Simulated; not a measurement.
**Nudged elastic band run: Al2H4**

Input file:

```yaml
crystal:
  periodic: [false, false, false]
  atoms:
    - { symbol: Al, position_ang: [-0.673137, -1.114101, -0.124334] }
    - { symbol: Al, position_ang: [0.687449, 1.092585, 0.10937] }
    - { symbol: H, position_ang: [-2.250874, -1.117657, -0.444319] }
    - { symbol: H, position_ang: [0.007065, -2.564244, 0.039307] }
    - { symbol: H, position_ang: [1.404653, 1.796597, -1.148603] }
    - { symbol: H, position_ang: [0.866943, 1.84292, 1.52228] }
basis:
  gaussian: { orbitals: "6-31G*" }
hamiltonian:
  xc: blyp
neb:
  order_check: false
  images: 7
  f_tol: 0.05
  max_iterations: 60
  initial_path: idpp
  max_displacement: 0.5
  optimiser: lbfgs
  final_atoms:
    - { symbol: Al, position_ang: [-0.67300059, -1.11469429, -0.12534021] }
    - { symbol: Al, position_ang: [0.68731884, 1.09299259, 0.11072208] }
    - { symbol: H, position_ang: [-0.87930537, -1.84993943, -1.54233969] }
    - { symbol: H, position_ang: [-1.36640277, -1.83347207, 1.13714397] }
    - { symbol: H, position_ang: [0.00252396, 2.54331892, -0.02598417] }
    - { symbol: H, position_ang: [2.27096493, 1.09789429, 0.39949902] }
```

Launched with:

```bash
$ dft run input.yaml --threads 1 --pin off --max-ram 2048MiB --backend cpu --events-out ev --progress --plain --runs-dir out
```

Output, in part (warnings, iteration lines, the closing report on the highest movable image, with atoms numbered from 0):

```
NEB end point (image 0): max|allowed force component| = 1.069e-2 eV/Å (the criterion of neb.relax_end_points is 1.000e-2)
NEB end point (image 8): max|allowed force component| = 1.246e-2 eV/Å (the criterion of neb.relax_end_points is 1.000e-2)
NEB iter   1: max|band force component| = 6.864e-1 eV/Å  barrier→ = 0.1410 eV  barrier← = 0.1410 eV  Δτ_max = 0.0116 Å  (193 SCF iters)
NEB iter   2: max|band force component| = 4.298e-1 eV/Å  barrier→ = 0.1223 eV  barrier← = 0.1224 eV  CI = image 4  Δτ_max = 0.0073 Å  (159 SCF iters)
NEB iter   3: max|band force component| = 2.745e-1 eV/Å  barrier→ = 0.1144 eV  barrier← = 0.1144 eV  CI = image 4  Δτ_max = 0.0165 Å  (152 SCF iters)
NEB iter   4: max|band force component| = 1.180e-1 eV/Å  barrier→ = 0.1043 eV  barrier← = 0.1043 eV  CI = image 4  Δτ_max = 0.0107 Å  (158 SCF iters)
NEB iter   5: max|band force component| = 1.125e-1 eV/Å  barrier→ = 0.1004 eV  barrier← = 0.1004 eV  CI = image 4  Δτ_max = 0.0270 Å  (129 SCF iters)
NEB iter   6: max|band force component| = 1.025e-1 eV/Å  barrier→ = 0.0932 eV  barrier← = 0.0932 eV  CI = image 4  Δτ_max = 0.0234 Å  (158 SCF iters)
NEB iter   7: max|band force component| = 1.160e-1 eV/Å  barrier→ = 0.0900 eV  barrier← = 0.0901 eV  CI = image 4  Δτ_max = 0.0019 Å  (160 SCF iters)
NEB iter   8: max|band force component| = 7.841e-2 eV/Å  barrier→ = 0.0900 eV  barrier← = 0.0900 eV  CI = image 4  Δτ_max = 0.0046 Å  (110 SCF iters)
NEB iter   9: max|band force component| = 1.204e-2 eV/Å  barrier→ = 0.0900 eV  barrier← = 0.0900 eV  CI = image 4  Δτ_max = 0.0000 Å  (265 SCF iters)
Total energy: -13256.45762250 eV, -487.1658320772 hartree
Atom 0 at    -0.682565    -1.128967    -0.127245 Å, force     0.004090     0.006136     0.000578 eV/Å
Atom 1 at     0.696637     1.107678     0.111848 Å, force    -0.003887    -0.005789    -0.000543 eV/Å
Atom 2 at    -1.738835    -1.363433    -1.317565 Å, force     0.004679     0.002758     0.004275 eV/Å
Atom 3 at    -0.523920    -2.350441     0.907339 Å, force     0.000587     0.006012    -0.003237 eV/Å
Atom 4 at     0.538117     2.328934    -0.923096 Å, force    -0.000332    -0.006420     0.003770 eV/Å
Atom 5 at     1.752666     1.342330     1.302419 Å, force    -0.005137    -0.002698    -0.004843 eV/Å
Dipole moment:     0.000031     0.000025     0.000019 e Å
```

It converged. Another band between the same ends (7 images) ends at a top of the same energy, where a vibrational analysis finds 1 clearly imaginary mode.

Final band (atoms are numbered from 1 in the order of the input):

| image | path coordinate (Å) | energy (kcal/mol) | dihedral H4–Al1–Al2–H6 (°) |
| --- | --- | --- | --- |
| 0 | 0.00 | 0.0 | -90 |
| 1 | 0.53 | 0.3 | -67 |
| 2 | 1.07 | 1.0 | -45 |
| 3 | 1.60 | 1.8 | -23 |
| 4 | 2.13 | 2.1 | 0 |
| 5 | 2.67 | 1.8 | 22 |
| 6 | 3.20 | 1.0 | 45 |
| 7 | 3.73 | 0.3 | 67 |
| 8 | 4.26 | 0.0 | 90 |

The run took 110 s on 1 thread of Intel(R) Xeon(R) Processor @ 2.50GHz (Skylake/Cascade Lake) (shared host), peak memory 0.11 GiB.
